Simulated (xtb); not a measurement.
xtb input:

```bash
xtb mol.xyz --gfn 1 --sp --chrg -1 --uhf 0
```
mol.xyz:
```
6

C      0.00327342     0.02137882     0.11257968
C      0.09532447     0.42175209     1.31948097
C     -0.04988734    -0.27325839    -1.20303702
H     -0.15282464    -0.23863109     2.15258061
H      0.80620451    -0.68175225    -1.73348371
H     -0.94564319    -0.09885182    -1.79323865
```

Question: Which total energy does the run end on?

Answer: -8.03478 Eh (GFN1-xTB).
